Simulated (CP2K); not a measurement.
# CH5BO (SMILES CBO) at AM1

What is the vertical ionisation energy of CH5BO at AM1? 

The calculation is run with CP2K 2026.2.

3 further runs of the same task are left out: 1 that didn't finish, 2 set aside as unsound or not needed. Runs told in other sessions of the task aren't counted.

## (1) The structure to begin with

CH5BO: 8 atoms, total charge 0, spin state singlet. SMILES: `CBO`. Geometry: relaxed at PBE0-D4/def2-TZVP. This is one conformer, not always the lowest.

Bond lengths: C1–B2 1.559 Å, B2–O3 1.357 Å, C1–H4 1.092 Å, C1–H5 1.096 Å, C1–H6 1.096 Å, B2–H7 1.207 Å, O3–H8 0.960 Å. Angles: C1–B2–O3 119.4°, C1–B2–H7 121.8°, O3–B2–H7 118.7°, B2–C1–H4 113.4°, B2–C1–H5 110.2°, B2–C1–H6 110.2°, B2–O3–H8 113.1°, H4–C1–H5 108.7°, H4–C1–H6 108.7°, H5–C1–H6 105.3°.

## (2) The energy at AM1

calc.inp reads:

```
&FORCE_EVAL
  METHOD QS
  &DFT
    &QS
      METHOD AM1
      EPS_DEFAULT 1.0E-10
      &SE
        &COULOMB
          CUTOFF [angstrom] 50
          RC_RANGE [angstrom] 0
        &END COULOMB
        &EXCHANGE
          CUTOFF [angstrom] 50
          RC_RANGE [angstrom] 0
        &END EXCHANGE
      &END SE
    &END QS
    &POISSON
      PERIODIC NONE
      POISSON_SOLVER ANALYTIC
    &END POISSON
    &SCF
      SCF_GUESS ATOMIC
      EPS_SCF 1.0E-07
      MAX_SCF 80
      &DIAGONALIZATION
        ALGORITHM STANDARD
      &END DIAGONALIZATION
      &MIXING
        METHOD DIRECT_P_MIXING
        ALPHA 0.4
      &END MIXING
    &END SCF
    &PRINT
      &MOMENTS
        PERIODIC F
        REFERENCE COM
        MAX_MOMENT 1
      &END MOMENTS
      &MO ON
        ENERGIES T
        OCCUPATION_NUMBERS T
        NDIGITS 6
        &EACH
          QS_SCF 0
        &END EACH
        ADD_LAST NUMERIC
      &END MO
      &HIRSHFELD OFF
      &END HIRSHFELD
    &END PRINT
  &END DFT
  &SUBSYS
    &CELL
      ABC 15.2 15.6 13.9
      PERIODIC NONE
    &END CELL
    &COORD
      C     -0.618600     0.710300    -0.324600
      B      0.508800    -0.240100     0.180200
      O      0.240700    -1.558300     0.355600
      H     -1.568300     0.201200    -0.499400
      H     -0.308500     1.205100    -1.251900
      H     -0.780500     1.520100     0.395700
      H      1.620500     0.163100     0.420800
      H      0.998200    -2.058400     0.667700
    &END COORD
    &TOPOLOGY
      &CENTER_COORDINATES
      &END CENTER_COORDINATES
    &END TOPOLOGY
  &END SUBSYS
&END FORCE_EVAL
&GLOBAL
  PROJECT calc
  RUN_TYPE ENERGY
  PRINT_LEVEL MEDIUM
&END GLOBAL
```

Launch:

```sh
$ OMP_NUM_THREADS=1 cp2k.psmp -i calc.inp > calc.out 2>&1
```

Standard output:

```text
CP2K| version string:                                       CP2K version 2026.2
[...]
 GLOBAL| Method name                                                        CP2K
[...]
 GLOBAL| Run type                                                         ENERGY
[...]
                             - Atoms:                                          8
[...]
                             - Spherical basis functions:                     17
[...]
 Number of electrons:                                                         18
[...]
     1 P_Mix/Diag. 0.40E+00    0.0     0.75715522       -16.4479132171 -1.64E+01
[...]
    17 DIIS/Diag.  0.62E-07    0.0     0.00000005       -21.6268141853 -2.06E-13
  *** SCF run converged in    17 steps ***
  Core-core repulsion energy [eV]:                            863.47171959041270
  Core Hamiltonian energy [eV]:                              -931.22670885558966
  Two-electron integral energy [eV]:                        -1041.48110624870856
  Electronic energy [eV]:                                   -1451.96726197994417
  Total energy [eV]:                                         -588.49554238953124
  Atomic reference energy [eV]:                               584.78921804552328
  Heat of formation [kcal/mol]:                               -85.46987658728963
[...]
 SE_DIPOLE| Moment [Debye]         -0.94595494      -0.02717041      -0.26534700
 SE_DIPOLE| Derivative [a.u.]       0.00000000       0.00000000       0.00000000
 ENERGY| Total FORCE_EVAL ( QS ) energy [hartree]            -21.626814185260169
[...]
```

Run time: 0.22 s. Hardware: 1 thread of Arm Neoverse V2, shared host.

## (3) The doublet cation

gas.inp reads:

```
&GLOBAL
  PROJECT gas
  RUN_TYPE ENERGY
  PRINT_LEVEL MEDIUM
&END GLOBAL

&FORCE_EVAL
  METHOD Quickstep
  &DFT
    CHARGE 1
    MULTIPLICITY 2
    SPIN_POLARIZED T
    ! Quickstep
    &QS
      METHOD AM1
      EPS_DEFAULT 1.0E-10
      &SE
        &COULOMB
          CUTOFF [angstrom] 50
          RC_RANGE [angstrom] 0
        &END COULOMB
        &EXCHANGE
          CUTOFF [angstrom] 50
          RC_RANGE [angstrom] 0
        &END EXCHANGE
      &END SE
    &END QS
    &POISSON
      PERIODIC NONE
      POISSON_SOLVER ANALYTIC
    &END POISSON
    ! SCF settings
    &SCF
      SCF_GUESS ATOMIC
      EPS_SCF 1.0E-07
      MAX_SCF 80
      &DIAGONALIZATION
        ALGORITHM STANDARD
      &END DIAGONALIZATION
      &MIXING
        METHOD DIRECT_P_MIXING
        ALPHA 0.4
      &END MIXING
    &END SCF
    &PRINT
      &MOMENTS
        PERIODIC F
        REFERENCE COM
        MAX_MOMENT 1
      &END MOMENTS
      &MO ON
        ENERGIES T
        OCCUPATION_NUMBERS T
        NDIGITS 6
        &EACH
          QS_SCF 0
        &END EACH
        ADD_LAST NUMERIC
      &END MO
      &HIRSHFELD OFF
      &END HIRSHFELD
    &END PRINT
  &END DFT
  &SUBSYS
    &CELL
      ABC [angstrom] 15.2 15.6 13.9
      PERIODIC NONE
    &END CELL
    &COORD
      C     -0.618600     0.710300    -0.324600
      B      0.508800    -0.240100     0.180200
      O      0.240700    -1.558300     0.355600
      H     -1.568300     0.201200    -0.499400
      H     -0.308500     1.205100    -1.251900
      H     -0.780500     1.520100     0.395700
      H      1.620500     0.163100     0.420800
      H      0.998200    -2.058400     0.667700
    &END COORD
    &TOPOLOGY
      &CENTER_COORDINATES
      &END CENTER_COORDINATES
    &END TOPOLOGY
  &END SUBSYS
&END FORCE_EVAL
```

Launch:

```sh
$ OMP_NUM_THREADS=1 cp2k.psmp gas.inp > gas.out
```

Standard output:

```text
CP2K| version string:                                       CP2K version 2026.2
[...]
 GLOBAL| Method name                                                        CP2K
[...]
 GLOBAL| Run type                                                         ENERGY
[...]
                             - Atoms:                                          8
[...]
                             - Spherical basis functions:                     17
[...]
 Number of electrons:                                                          9
[...]
     1 P_Mix/Diag. 0.40E+00    0.0     0.38038699       -16.0131756206 -1.60E+01
[...]
    26 DIIS/Diag.  0.47E-07    0.0     0.00000008       -21.2322717535 -1.63E-13
  *** SCF run converged in    26 steps ***
  Core-core repulsion energy [eV]:                            863.47171959041270
  Core Hamiltonian energy [eV]:                              -909.68843539757017
  Two-electron integral energy [eV]:                        -1063.08556204934212
  Electronic energy [eV]:                                   -1441.23121642224100
  Total energy [eV]:                                         -577.75949683182841
  Atomic reference energy [eV]:                               584.78921804552328
  Heat of formation [kcal/mol]:                               162.10923513720991
[...]
 SE_DIPOLE| Moment [Debye]         -2.68389067      -1.60873065      -0.45941737
 SE_DIPOLE| Derivative [a.u.]       0.00000000       0.00000000       0.00000000
 ENERGY| Total FORCE_EVAL ( QS ) energy [hartree]            -21.232271753522870
[...]
```

Wall time 0.24 s (1 thread of Arm Neoverse V2, shared host).

## (4) Results

Level: AM1.

```
                                          quantity           value
                       singlet CH5BO: total energy    -21.62681 Eh
                      singlet CH5BO: dipole moment          0.98 D
                        singlet CH5BO: HOMO energy       -11.00 eV
                  singlet CH5BO: heat of formation  -85.5 kcal/mol
                      doublet cation: total energy    -21.23227 Eh
doublet cation: HOMO energy (highest over α and β)       -18.52 eV
                 doublet cation: heat of formation  162.1 kcal/mol
vertical ionisation energy (to the doublet cation)       10.736 eV
```

What this shows: The vertical ionisation energy comes to 10.74 eV (1036 kJ/mol).
